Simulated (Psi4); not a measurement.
# SiH4S (Si(SH)H3): B3LYP/cc-pVDZ (density fitting with cc-pvtz-jkfit, sweep point 4)

What is the vertical ionisation energy of SiH4S (Si(SH)H3) at B3LYP/cc-pVDZ (density fitting with cc-pvtz-jkfit, sweep point 4)? 

Program for the calculation: Psi4 1.11.

2 further runs of the same task are left out: 2 set aside as unsound or not needed.

### Step 1. The structure to begin with

SiH4S: 6 atoms, total charge 0, spin state singlet. SMILES: `[H][Si]([H])([H])S`. Geometry: relaxed at GFN2-xTB.

Bond lengths: Si1–S2 2.147 Å, S2–H3 1.325 Å, Si1–H4 1.452 Å, Si1–H5 1.457 Å, Si1–H6 1.458 Å. Angles: Si1–S2–H3 97.0°, S2–Si1–H4 103.2°, S2–Si1–H5 107.7°, S2–Si1–H6 107.7°, H4–Si1–H5 113.2°, H4–Si1–H6 113.1°, H5–Si1–H6 111.3°.

### Step 2. The energy at B3LYP/cc-pVDZ (density fitting with cc-pvtz-jkfit, sweep point 4)

h4ssi.inp

```
memory 1600 mb

molecule m {
  0 1
  Si     0.201210    -0.014540    -0.544580
  S      0.253720     0.019820     1.601470
  H     -1.056810     0.059910     1.795240
  H      1.606010    -0.020690    -0.909950
  H     -0.503230     1.180600    -0.990160
  H     -0.500900    -1.225100    -0.952020
  symmetry c1
}

set puream true
set scf_type df
set dft_radial_points 99
set dft_spherical_points 590
set df_basis_scf cc-pvtz-jkfit

energy('b3lyp/cc-pVDZ')
```

Command:

```sh
$ psi4 -i h4ssi.inp -o h4ssi.out -n 1
```

h4ssi.out:

```text
[...]
  Running in c1 symmetry.
[...]
  Nuclear repulsion =   89.527504102436609
[...]
  Multiplicity = 1
[...]
  Nalpha       = 17
  Nbeta        = 17
[...]
    Number of basis functions: 56
[...]
   @DF-RKS iter   1:  -690.08218692930222   -2.09512e-01   4.96541e-03 DIIS/ADIIS
[...]
   @DF-RKS iter   8:  -690.13690324349795   -4.72335e-09   1.46285e-07 DIIS
[...]
    Orbital Energies [Eh]
    ---------------------
    Doubly Occupied:
       1A    -88.865590     2A    -66.157828     3A     -7.930970
       4A     -5.894484     5A     -5.891069     6A     -5.885679
       7A     -5.306764     8A     -3.666565     9A     -3.664169
      10A     -3.663918    11A     -0.733655    12A     -0.546963
      13A     -0.417480    14A     -0.372685    15A     -0.364354
      16A     -0.321084    17A     -0.254002
[...]
  @DF-RKS Final Energy:  -690.13690324349795
   => Energetics <=
    Nuclear Repulsion Energy =             89.5275041024366089
    One-Electron Energy =               -1131.8342454800642827
    Two-Electron Energy =                 390.9688196690295285
    DFT Exchange-Correlation Energy =     -38.7989815348997951
    Empirical Dispersion Energy =           0.0000000000000000
    VV10 Nonlocal Energy =                  0.0000000000000000
    Total Energy =                       -690.1369032434980682
[...]
 Multipole Moments:
 ------------------------------------------------------------------------------------
     Multipole            Electronic (a.u.)      Nuclear  (a.u.)        Total (a.u.)
 ------------------------------------------------------------------------------------
 L = 1.  Multiply by 2.5417464519 to convert [e a0] to [Debye]
 Dipole X            :          0.8744796           -1.2039031           -0.3294235
 Dipole Y            :          0.0218750           -0.0178975            0.0039775
 Dipole Z            :          2.6101074           -3.0322731           -0.4221657
 Magnitude           :                                                    0.5354993
[...]
```

Wall time 5.1 s (1 thread of AMD EPYC 9R45 (Zen 5), shared host); peak memory 0.79 GiB.

### Step 3. The doublet cation at the same level

calc.in

```
memory 1600 MB

molecule system {
  1 2
  Si     0.201210    -0.014540    -0.544580
  S      0.253720     0.019820     1.601470
  H     -1.056810     0.059910     1.795240
  H      1.606010    -0.020690    -0.909950
  H     -0.503230     1.180600    -0.990160
  H     -0.500900    -1.225100    -0.952020
  symmetry c1
}

set basis cc-pVDZ
set reference uks
set puream true
set scf_type df
set dft_radial_points 99
set dft_spherical_points 590
set df_basis_scf cc-pvtz-jkfit
set maxiter 150

e_tot = energy("b3lyp")
print_variables()
```

Command:

```sh
$ psi4 -n 1 calc.in calc.out
```

calc.out:

```text
[...]
  Running in c1 symmetry.
[...]
  Nuclear repulsion =   89.527504102436609
[...]
  Multiplicity = 2
[...]
  Nalpha       = 17
  Nbeta        = 16
[...]
    Number of basis functions: 56
[...]
   @DF-UKS iter   1:  -689.75805691068604    1.14618e-01   2.84936e-03 DIIS/ADIIS
[...]
   @DF-UKS iter   9:  -689.78190502136431   -7.97957e-09   4.51433e-07 DIIS
[...]
   @S^2 Observed:                7.541653569E-01
[...]
    Orbital Energies [Eh]
    ---------------------
    Alpha Occupied:
       1A    -89.206238     2A    -66.381936     3A     -8.269138
       4A     -6.237236     5A     -6.228184     6A     -6.224168
       7A     -5.533736     8A     -3.894800     9A     -3.890423
      10A     -3.889506    11A     -1.050846    12A     -0.785260
      13A     -0.696487    14A     -0.623539    15A     -0.604983
      16A     -0.576379    17A     -0.565747
    Alpha Virtual:
      18A     -0.219755    19A     -0.214588    20A     -0.158014
      21A     -0.156592    22A     -0.132226    23A      0.023151
      24A      0.030795    25A      0.053400    26A      0.065508
[...]
  @DF-UKS Final Energy:  -689.78190502136431
   => Energetics <=
    Nuclear Repulsion Energy =             89.5275041024366089
    One-Electron Energy =               -1122.5638474694112574
    Two-Electron Energy =                 381.8026229221676999
    DFT Exchange-Correlation Energy =     -38.5481845765571975
    Empirical Dispersion Energy =           0.0000000000000000
    VV10 Nonlocal Energy =                  0.0000000000000000
    Total Energy =                       -689.7819050213641958
[...]
 Multipole Moments:
 ------------------------------------------------------------------------------------
     Multipole            Electronic (a.u.)      Nuclear  (a.u.)        Total (a.u.)
 ------------------------------------------------------------------------------------
 L = 1.  Multiply by 2.5417464519 to convert [e a0] to [Debye]
 Dipole X            :          0.6687236           -1.2039031           -0.5351795
 Dipole Y            :          0.0278630           -0.0178975            0.0099654
 Dipole Z            :          3.0799813           -3.0322731            0.0477081
 Magnitude           :                                                    0.5373942
[...]
```

Run time: 8.1 s. Hardware: 1 thread of AMD EPYC 9R45 (Zen 5), shared host; peak memory 0.79 GiB.

### Step 4. Results

At B3LYP/cc-pVDZ (density fitting with cc-pvtz-jkfit, sweep point 4):

| quantity | value |
| --- | --- |
| singlet SiH4S: total energy | -690.13690 Eh |
| singlet SiH4S: dipole moment | 1.36 D |
| singlet SiH4S: HOMO energy | -6.91 eV |
| singlet SiH4S: LUMO energy | 0.14 eV |
| singlet SiH4S: HOMO–LUMO gap | 7.06 eV |
| doublet cation: total energy | -689.78191 Eh |
| doublet cation: HOMO energy (highest over α and β) | -15.39 eV |
| doublet cation: LUMO energy (lowest over α and β) | -12.35 eV |
| doublet cation: ⟨S²⟩ | 0.754 |
| vertical ionisation energy (to the doublet cation) | 9.660 eV |

**Reading.** Removing an electron at fixed nuclei costs 9.66 eV (932 kJ/mol). The negative HOMO energy of the first species, 6.91 eV, lies 2.75 eV below that difference.
